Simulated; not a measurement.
Breaking the S1–S2 bond in S2 (multiplicity 3 held). Energies count from the point at 1.904 Å.


R- and RO- levels are restricted; in cc, def2 and unpolarised 6-31G sets they are followed outwards from rest. Active spaces are followed from rest. Curves can end on different states.

Correlated levels freeze the cores.

Run with an electronic-structure code (Gaussian basis) for Hartree–Fock, density functionals and correlated methods.

Q: Predict the energy at R = 7.615 Å from FIC-NEVPT4(SD) on CASSCF(12,8)/cc-pV(D+d)Z.

A: 84.8 kcal/mol

Q: Predict the energy at R = 7.615 Å from FIC-MRCISD+Q on CASSCF(12,8)/cc-pV(D+d)Z.

A: 84.1 kcal/mol

Q: What energy at R = 7.615 Å does RO-HF/cc-pV(D+d)Z give?

A: 287.7 kcal/mol

Doubts at one or more of the structures used: a restricted determinant that unrestricted orbitals would lower (RO-HF/cc-pV(D+d)Z).

The program is a code for electronic structure.
